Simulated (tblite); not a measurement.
Record of a relaxation.

Species: C4H9 (doublet state).
SMILES with atom numbers: `[CH2:1][CH:2]([CH3:3])[CH3:4]` (hydrogens: H5, H6 on C1; H7 on C2; H8, H9, H10 on C3; H11, H12, H13 on C4)

Computed with GFN2-xTB (tblite), gas phase: L-BFGS steps from a force-field or distance-geometry start until the largest atomic force falls under 0.01 eV/Å. 14 of its 68 geometries are shown.

Step 0: E = -354.8581 eV, largest atomic force 2.611 eV/Å
```
atom  x, y, z in Å  |  force x, y, z in eV/Å
C1      0.217    1.513   -0.310   -2.233  -0.412   1.289
C2      0.079    0.009   -0.386    1.019   0.979  -1.511
C3     -1.233   -0.388    0.182   -2.295  -0.350  -0.143
C4      1.263   -0.702    0.173    2.006  -0.733   0.654
H5      0.327    1.887    0.728    0.545  -0.081  -0.841
H6     -0.731    1.921   -0.727    1.093   0.374  -0.166
H7      0.054   -0.232   -1.473   -0.164   0.114   0.332
H8     -1.349   -0.271    1.268    0.365  -0.074  -0.341
H9     -1.990    0.296   -0.290    0.239  -0.820   0.460
H10    -1.492   -1.439   -0.104    0.198   0.820   0.342
H11     2.087    0.037    0.270   -0.293  -0.542  -0.025
H12     1.629   -1.486   -0.539   -0.333   0.450   0.847
H13     1.133   -1.146    1.190   -0.147   0.273  -0.897
```

Step 5: E = -355.3261 eV, largest atomic force 0.443 eV/Å
```
atom  x, y, z in Å  |  force x, y, z in eV/Å
C1      0.066    1.471   -0.217    0.237   0.343  -0.149
C2      0.090    0.012   -0.415   -0.210   0.194  -0.053
C3     -1.275   -0.404    0.164   -0.114  -0.249   0.017
C4      1.314   -0.693    0.178   -0.143  -0.011  -0.015
H5      0.404    1.901    0.705    0.116   0.028   0.018
H6     -0.673    2.014   -0.780    0.152   0.173   0.012
H7      0.046   -0.217   -1.486    0.032   0.106  -0.051
H8     -1.308   -0.278    1.242    0.098  -0.024   0.048
H9     -2.040    0.240   -0.272   -0.039  -0.201   0.043
H10    -1.500   -1.430   -0.084   -0.101  -0.349   0.002
H11     2.133    0.015    0.282   -0.018  -0.067  -0.003
H12     1.631   -1.495   -0.481    0.067  -0.043  -0.006
H13     1.107   -1.135    1.147   -0.078   0.101   0.135
```

Step 10: E = -355.4020 eV, largest atomic force 0.319 eV/Å
```
atom  x, y, z in Å  |  force x, y, z in eV/Å
C1      0.082    1.510   -0.223   -0.018  -0.179   0.046
C2      0.061    0.042   -0.428    0.001  -0.188   0.043
C3     -1.292   -0.466    0.159    0.239   0.140  -0.040
C4      1.283   -0.683    0.177   -0.094   0.064   0.001
H5      0.469    1.918    0.693    0.056   0.004  -0.073
H6     -0.603    2.114   -0.795    0.146  -0.007   0.044
H7      0.044   -0.167   -1.504   -0.060   0.061  -0.024
H8     -1.272   -0.307    1.236   -0.076  -0.170  -0.010
H9     -2.087    0.150   -0.253   -0.101  -0.077  -0.015
H10    -1.514   -1.511   -0.068    0.273   0.158   0.045
H11     2.128   -0.010    0.282   -0.032   0.187  -0.020
H12     1.628   -1.500   -0.455   -0.226  -0.034  -0.026
H13     1.068   -1.091    1.161   -0.108   0.040   0.031
```

Step 15: E = -355.4518 eV, largest atomic force 0.227 eV/Å
```
atom  x, y, z in Å  |  force x, y, z in eV/Å
C1      0.092    1.511   -0.210    0.001   0.113   0.046
C2      0.038    0.052   -0.439    0.084   0.197   0.019
C3     -1.279   -0.488    0.155   -0.159  -0.119   0.058
C4      1.248   -0.665    0.181    0.002  -0.026  -0.008
H5      0.549    1.925    0.667    0.085  -0.081   0.078
H6     -0.498    2.182   -0.801   -0.053  -0.036  -0.106
H7      0.022   -0.117   -1.525   -0.048  -0.071   0.092
H8     -1.264   -0.374    1.236   -0.027   0.110   0.038
H9     -2.139    0.051   -0.240    0.080   0.027  -0.007
H10    -1.424   -1.544   -0.054    0.137  -0.105  -0.147
H11     2.096    0.018    0.269   -0.125  -0.142  -0.074
H12     1.550   -1.513   -0.435   -0.036   0.059   0.097
H13     1.004   -1.037    1.177    0.061   0.074  -0.086
```

Step 21: E = -355.4696 eV, largest atomic force 0.107 eV/Å
```
atom  x, y, z in Å  |  force x, y, z in eV/Å
C1      0.093    1.528   -0.196   -0.012   0.034   0.021
C2      0.026    0.074   -0.429   -0.012   0.030  -0.020
C3     -1.278   -0.507    0.157   -0.065  -0.004   0.014
C4      1.225   -0.656    0.181    0.064  -0.017   0.023
H5      0.596    1.915    0.668   -0.022   0.032  -0.011
H6     -0.463    2.204   -0.818    0.012  -0.011   0.045
H7     -0.002   -0.106   -1.510   -0.005   0.005  -0.054
H8     -1.275   -0.383    1.237   -0.031  -0.020   0.026
H9     -2.147    0.010   -0.241   -0.014  -0.010  -0.061
H10    -1.356   -1.566   -0.078   -0.004  -0.001   0.006
H11     2.081    0.007    0.243    0.097   0.014  -0.043
H12     1.507   -1.518   -0.416   -0.038  -0.067  -0.017
H13     0.990   -1.000    1.184    0.031   0.014   0.074
```

Step 26: E = -355.4788 eV, largest atomic force 0.133 eV/Å
```
atom  x, y, z in Å  |  force x, y, z in eV/Å
C1      0.083    1.539   -0.177    0.043  -0.054   0.012
C2      0.022    0.087   -0.417   -0.024  -0.067   0.030
C3     -1.286   -0.518    0.155    0.101   0.016  -0.048
C4      1.230   -0.654    0.187   -0.097   0.043  -0.076
H5      0.612    1.929    0.668    0.026   0.033   0.088
H6     -0.444    2.226   -0.808   -0.060   0.000  -0.022
H7     -0.023   -0.089   -1.503    0.107   0.024   0.047
H8     -1.310   -0.395    1.237   -0.028  -0.025  -0.072
H9     -2.157   -0.029   -0.275    0.031   0.013   0.011
H10    -1.323   -1.577   -0.092   -0.039  -0.012   0.076
H11     2.117   -0.021    0.190   -0.080  -0.018  -0.035
H12     1.458   -1.544   -0.397   -0.050  -0.018   0.083
H13     1.016   -0.955    1.213    0.068   0.065  -0.094
```

Step 31: E = -355.4958 eV, largest atomic force 0.149 eV/Å
```
atom  x, y, z in Å  |  force x, y, z in eV/Å
C1      0.093    1.553   -0.141   -0.093   0.016   0.049
C2      0.022    0.100   -0.390    0.092   0.055  -0.063
C3     -1.285   -0.531    0.138   -0.077  -0.024  -0.002
C4      1.229   -0.650    0.178    0.072  -0.055   0.065
H5      0.621    1.962    0.701   -0.038  -0.106  -0.049
H6     -0.452    2.230   -0.774    0.017  -0.036   0.079
H7     -0.005   -0.054   -1.476    0.055   0.028  -0.068
H8     -1.392   -0.413    1.213    0.112   0.093   0.031
H9     -2.144   -0.071   -0.343   -0.019   0.020  -0.004
H10    -1.290   -1.595   -0.087   -0.001  -0.024  -0.032
H11     2.149   -0.081    0.059   -0.062   0.011  -0.126
H12     1.345   -1.604   -0.333    0.013  -0.002   0.055
H13     1.106   -0.847    1.240   -0.071   0.025   0.065
```

Step 36: E = -355.5115 eV, largest atomic force 0.215 eV/Å
```
atom  x, y, z in Å  |  force x, y, z in eV/Å
C1      0.055    1.546   -0.091    0.092  -0.044  -0.064
C2      0.035    0.102   -0.390   -0.163  -0.090  -0.003
C3     -1.287   -0.539    0.114    0.049   0.037  -0.009
C4      1.235   -0.654    0.182    0.015   0.005  -0.012
H5      0.617    1.948    0.727    0.004  -0.045   0.071
H6     -0.474    2.227   -0.729   -0.053   0.025   0.041
H7      0.049   -0.019   -1.483   -0.066  -0.030  -0.026
H8     -1.395   -0.382    1.188    0.046  -0.020  -0.114
H9     -2.140   -0.084   -0.388    0.063  -0.041   0.044
H10    -1.290   -1.611   -0.086    0.016   0.112  -0.006
H11     2.154   -0.123   -0.076   -0.086  -0.126   0.147
H12     1.284   -1.655   -0.253    0.002   0.111   0.099
H13     1.154   -0.756    1.266    0.082   0.107  -0.168
```

Step 41: E = -355.5253 eV, largest atomic force 0.211 eV/Å
```
atom  x, y, z in Å  |  force x, y, z in eV/Å
C1      0.070    1.536   -0.085   -0.016   0.108  -0.002
C2      0.029    0.096   -0.402    0.168   0.121  -0.040
C3     -1.283   -0.538    0.097   -0.008   0.020  -0.047
C4      1.226   -0.651    0.180    0.133  -0.040  -0.025
H5      0.608    1.915    0.764   -0.039  -0.081  -0.040
H6     -0.504    2.227   -0.674    0.008  -0.001   0.055
H7      0.055   -0.008   -1.497   -0.068  -0.078   0.020
H8     -1.388   -0.364    1.165   -0.036  -0.060  -0.005
H9     -2.131   -0.097   -0.418   -0.060   0.027   0.032
H10    -1.275   -1.607   -0.097   -0.017  -0.028   0.033
H11     2.151   -0.175   -0.140    0.010  -0.012   0.019
H12     1.234   -1.679   -0.181   -0.004   0.023   0.108
H13     1.205   -0.656    1.270   -0.071   0.001  -0.109
```

Step 46: E = -355.5330 eV, largest atomic force 0.052 eV/Å
```
atom  x, y, z in Å  |  force x, y, z in eV/Å
C1      0.079    1.538   -0.087   -0.002  -0.011  -0.014
C2      0.042    0.101   -0.418   -0.044  -0.027   0.000
C3     -1.278   -0.531    0.083   -0.020  -0.026   0.024
C4      1.236   -0.647    0.173    0.016  -0.004   0.037
H5      0.594    1.883    0.787    0.003   0.007   0.000
H6     -0.531    2.232   -0.632    0.000   0.014   0.001
H7      0.049   -0.019   -1.510    0.024   0.006  -0.020
H8     -1.388   -0.362    1.151   -0.002  -0.011   0.008
H9     -2.133   -0.092   -0.428    0.042   0.011   0.022
H10    -1.276   -1.604   -0.101    0.010   0.030  -0.025
H11     2.169   -0.207   -0.173   -0.014  -0.023  -0.019
H12     1.213   -1.694   -0.121    0.018   0.014  -0.009
H13     1.220   -0.598    1.260   -0.031   0.019  -0.005
```

Step 52: E = -355.5338 eV, largest atomic force 0.025 eV/Å
```
atom  x, y, z in Å  |  force x, y, z in eV/Å
C1      0.078    1.536   -0.092    0.007  -0.004  -0.003
C2      0.040    0.100   -0.421   -0.001  -0.005   0.006
C3     -1.277   -0.532    0.086    0.013   0.001  -0.007
C4      1.234   -0.646    0.174   -0.005   0.013   0.001
H5      0.596    1.880    0.782    0.003   0.007   0.002
H6     -0.528    2.236   -0.633   -0.002  -0.010  -0.008
H7      0.050   -0.022   -1.514   -0.006   0.002   0.008
H8     -1.382   -0.371    1.156    0.012  -0.009  -0.004
H9     -2.131   -0.086   -0.418   -0.012   0.015   0.007
H10    -1.275   -1.602   -0.108   -0.012  -0.014  -0.017
H11     2.166   -0.205   -0.169    0.006   0.006  -0.003
H12     1.220   -1.693   -0.123   -0.012   0.008   0.014
H13     1.205   -0.594    1.260    0.009  -0.008   0.004
```

Step 57: E = -355.5349 eV, largest atomic force 0.060 eV/Å
```
atom  x, y, z in Å  |  force x, y, z in eV/Å
C1      0.078    1.533   -0.098   -0.004   0.012   0.001
C2      0.043    0.095   -0.422    0.002   0.018  -0.013
C3     -1.276   -0.532    0.084   -0.056  -0.017   0.012
C4      1.236   -0.644    0.178    0.034  -0.015   0.025
H5      0.590    1.883    0.777   -0.003  -0.001  -0.018
H6     -0.537    2.226   -0.641    0.008  -0.001   0.000
H7      0.052   -0.032   -1.512    0.008   0.012  -0.026
H8     -1.361   -0.397    1.160   -0.003  -0.015  -0.007
H9     -2.128   -0.053   -0.394    0.023  -0.038   0.026
H10    -1.298   -1.599   -0.136    0.004   0.058  -0.015
H11     2.170   -0.200   -0.160   -0.024  -0.011  -0.008
H12     1.225   -1.692   -0.117   -0.002   0.017   0.021
H13     1.202   -0.588    1.264    0.013  -0.019   0.004
```

Step 62: E = -355.5362 eV, largest atomic force 0.039 eV/Å
```
atom  x, y, z in Å  |  force x, y, z in eV/Å
C1      0.075    1.536   -0.102   -0.003  -0.005  -0.008
C2      0.041    0.097   -0.421   -0.005  -0.012   0.016
C3     -1.276   -0.538    0.084    0.021   0.013  -0.007
C4      1.234   -0.640    0.187   -0.011   0.001  -0.005
H5      0.599    1.891    0.763   -0.004   0.008  -0.002
H6     -0.530    2.228   -0.655   -0.004   0.010   0.001
H7      0.052   -0.031   -1.514    0.013   0.001   0.024
H8     -1.341   -0.448    1.165   -0.005  -0.004   0.001
H9     -2.132   -0.038   -0.359   -0.027   0.027  -0.006
H10    -1.312   -1.591   -0.184    0.015  -0.025   0.000
H11     2.167   -0.203   -0.162   -0.017  -0.022   0.007
H12     1.215   -1.691   -0.092    0.013   0.010   0.007
H13     1.203   -0.570    1.273    0.015  -0.001  -0.028
```

Step 67: E = -355.5366 eV, largest atomic force 0.008 eV/Å
```
atom  x, y, z in Å  |  force x, y, z in eV/Å
C1      0.073    1.537   -0.100   -0.002   0.000   0.006
C2      0.042    0.097   -0.418    0.001   0.003  -0.004
C3     -1.277   -0.538    0.080   -0.004  -0.003   0.000
C4      1.235   -0.640    0.188    0.000   0.000   0.000
H5      0.596    1.894    0.766    0.000   0.007  -0.003
H6     -0.538    2.226   -0.649    0.004  -0.003   0.004
H7      0.059   -0.029   -1.510   -0.003  -0.004  -0.005
H8     -1.344   -0.456    1.162    0.001  -0.002  -0.004
H9     -2.132   -0.032   -0.361    0.007  -0.001   0.001
H10    -1.312   -1.590   -0.196    0.001   0.004   0.002
H11     2.167   -0.219   -0.180    0.000  -0.003   0.000
H12     1.206   -1.696   -0.072    0.000   0.004   0.001
H13     1.222   -0.552    1.272   -0.002  -0.001   0.002
```

Problem. Summarise the path.

Solution. The energy falls by 15.65 kcal/mol from step 0 to step 67; nine tenths of that is first reached at step 21. It falls at every step. The largest force goes from 2.611 to 0.008 eV/Å. Among the bonds C2–C3 changes most, from 1.483 to 1.546 Å; the atoms move by 0.361 Å rms after alignment.

Problem. Follow the three bonds and two angles with the largest change from start to end.

Solution. 
```tsv
step	E above end (kcal/mol)	largest force (eV/Å)	C2–C3 (Å)	C1–H6 (Å)	C1–C2 (Å)	C2–C1–H6 (°)	H5–C1–H6 (°)
0	15.65	2.611	1.483	1.112	1.513	105.6	108.2
3	6.41	0.585	1.557	1.069	1.469	112.7	114.8
6	4.48	0.379	1.536	1.077	1.478	116.6	118.5
9	3.39	0.277	1.553	1.078	1.485	117.5	118.9
12	2.57	0.308	1.556	1.077	1.478	120.2	115.8
15	1.96	0.227	1.542	1.072	1.477	120.8	116.4
17	1.70	0.189	1.549	1.071	1.476	120.0	118.3
20	1.57	0.131	1.547	1.074	1.474	120.2	118.9
23	1.48	0.103	1.540	1.073	1.474	120.9	118.6
26	1.33	0.133	1.551	1.071	1.473	121.0	118.3
29	1.08	0.162	1.554	1.074	1.474	120.2	117.9
32	0.86	0.198	1.542	1.075	1.477	119.6	118.3
35	0.61	0.178	1.548	1.072	1.476	119.5	118.7
38	0.46	0.081	1.547	1.073	1.475	119.5	118.3
41	0.26	0.211	1.541	1.074	1.475	119.6	118.3
44	0.11	0.070	1.546	1.072	1.474	120.1	118.7
47	0.07	0.045	1.547	1.073	1.474	120.3	118.5
50	0.07	0.023	1.546	1.073	1.475	120.5	118.4
52	0.06	0.025	1.547	1.073	1.475	120.6	118.4
55	0.06	0.049	1.546	1.073	1.475	120.5	118.4
58	0.03	0.046	1.545	1.073	1.475	120.3	118.4
61	0.02	0.046	1.547	1.073	1.474	120.4	118.5
64	0.00	0.027	1.546	1.073	1.474	120.3	118.6
67	0.00	0.008	1.546	1.073	1.474	120.3	118.5
```

The cost below is that of the whole relaxation. Time: 0.24 s. Hardware: one thread of an Arm Neoverse V1, shared host.
